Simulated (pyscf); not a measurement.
`[CH3][N]([CH3])[SiH2][N]([CH3])[CH3]` + `[OH2]` -> `[CH3][NH][CH3]` + `[CH3][N]([CH3])[SiH2][OH]` (four-centre exchange; singlet surface; N–Si, H–O broken, H–N, O–Si formed). Optimised with ωB97X-D3(BJ)/def2-SVP in PySCF. Energies in kcal/mol from the separated reactants.

| level | barrier | reaction energy |
|---|---|---|
| ωB97X-D3(BJ)/def2-TZVP | ___ | ___ |
| PBE/def2-TZVP | 11.7 | -11.9 |
| r²SCAN/def2-TZVP | 12.3 | -11.8 |
| PBE0-D3(BJ)/def2-TZVP | 12.4 | -9.6 |
| M06-2X/def2-TZVP | ___ | -10.7 |
| ωB97M-D3(BJ)/def2-TZVP | 14.1 | -10.5 |

Complete the blanks.


- ωB97X-D3(BJ)/def2-TZVP, barrier: 14.4
- ωB97X-D3(BJ)/def2-TZVP, reaction energy: -9.3
- M06-2X/def2-TZVP, barrier: 14.0

The functionals in the table span 2.7 kcal/mol in this barrier, from PBE to ωB97X-D3(BJ)/def2-TZVP. On the reactant side the descent ends in a complex, 5.4 kcal/mol under the separated species and 19.8 kcal/mol under the saddle at ωB97X-D3(BJ)/def2-TZVP. On the product side the descent ends in a complex (not fully relaxed), 4.0 kcal/mol under the separated species and 27.8 kcal/mol under the saddle at ωB97X-D3(BJ)/def2-TZVP. H₃C–N(CH₃)–SiH₂–N(CH₃)–CH₃ lies 37.0 kcal/mol over its isomer H₃C–N(CH₃)–Si(CH₃)(CH₃)–NH₂ (electronic energy, ωB97M-D3(BJ)/def2-TZVP). H₃C–NH–CH₃ lies 7.8 kcal/mol over its isomer H₃C–CH₂–NH₂ (electronic energy, ωB97M-D3(BJ)/def2-TZVP). One saddle was located; it need not be the lowest between these sides.
